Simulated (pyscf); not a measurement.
PySCF, gas phase, ωB97X-D3(BJ)/def2-SVP geometries. Correlated levels are frozen-core, on RHF or UHF. ΔMP2 is the change of the MP2 total energy from the triple- to the quadruple-zeta basis.

SMILES: C=C=C=N
```xyz
7

C      0.9329     0.3217     0.5610
C     -0.1152    -0.2213    -0.0242
C     -1.1732    -0.7109    -0.5655
N     -2.1096    -1.2706    -1.1506
H      1.9493    -0.0493     0.3754
H      0.8322     1.1651     1.2568
H     -3.0252    -0.8674    -0.9253
```
Charge 0, spin multiplicity 1.

Q: How much does it cost (ΔH, 298 K, CCSD(T)/def2-TZVPP + ΔMP2(QZVPP)) to split H₂C=C=C=NH at its H–N bond into H₂C=C•–C≡N + H•?

A: H–N to H₂C=C•–C≡N + H•: 69.6 kcal/mol. H₂C=C•–C≡N is drawn with the spin on the carbon that bears the C≡N group, not on the nitrogen that lost the H; how far it spreads was not checked. H₂C=C=C=NH lies 38.6 kcal/mol over its isomer H₂C=CH–C≡N (electronic energy, ωB97M-D3(BJ)). Other isomers of H₂C=C•–C≡N were not searched in full and may lie lower. The CCSD(T) − MP2 part came from the unnamed code, without density fitting, on the same reference. An open-shell T1 diagnostic exceeds 0.045. A UHF reference is spin-contaminated (<S²> up to 1.38), which harms MP2 most.
